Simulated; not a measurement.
Job for the program: R-CCSD(T)/aug-cc-pVDZ on H2O (SMILES O) with ghost functions, monomers drawn apart or pushed together.

Input:
```yaml
crystal:
  periodic: [false, false, false]
  atoms:
    - {symbol: O, position_ang: [-0.06068080, 0.52206808, 3.69780554]}
    - {symbol: H, position_ang: [-0.03968345, -0.23191585, 3.08491386]}
    - {symbol: H, position_ang: [-0.17554391, 0.14815654, 4.57600024]}
basis:
  gaussian:
    orbitals: aug-cc-pVDZ
    ghost_atoms:
      - {symbol: C, position_ang: [0.33632771, 0.97399835, 0.62507292]}
      - {symbol: C, position_ang: [0.23130795, -0.51711631, 0.64454143]}
      - {symbol: O, position_ang: [0.06686131, -1.19295885, 1.63322860]}
      - {symbol: H, position_ang: [-0.43970801, 1.37490429, -0.03418083]}
      - {symbol: H, position_ang: [1.29509693, 1.25497780, 0.17841822]}
      - {symbol: H, position_ang: [0.24399524, 1.39928110, 1.62200987]}
      - {symbol: H, position_ang: [0.31497418, -1.01451068, -0.34258958]}
magnetization: {spin_polarized: false}
correlation: {method: ccsd_t, electrons: outside_noble_gas}
scf: {lower_state_search: off}
```

The head of its log:

```
WARN dft: RAYON_NUM_THREADS=1 ignored (pool sized by the plan → 1); use --threads N
Functional definition: HF
these checks for a lower state are left out or cut short: stability, starts, cluster_reference, orbital_swaps, neighbouring_geometries, increment
integrals: 0.33 GiB planned
1100 factors; integrals over basis functions are off by at most 1.0e-3 eV
mean field: 0.25 GiB planned
mean field evaluation 1: about -2067.3150 eV, gradient 3.3e1 eV
mean field evaluation 2: about -2067.3145 eV, gradient 3.3e1 eV
mean field evaluation 4: about -2069.1768 eV, gradient 1.5e0 eV
mean field evaluation 8: about -2069.1847 eV, gradient 6.0e-4 eV
mean field -2069.18469412 eV, -76.0411349652 hartree, gradient 2.2e-6 eV, S^2 0.000000; 0 other end points of the search recorded, 0 dependent functions left out
1 core orbitals not correlated
reference -2069.18469412 eV, -76.0411349652 hartree; 4, 4 occupied and 141, 141 virtual orbitals, 1100 factors
```

Q: What total energy does the run end on?

A: -76.2749 hartree (reference determinant -76.0411, T1 diagnostic 0.012).
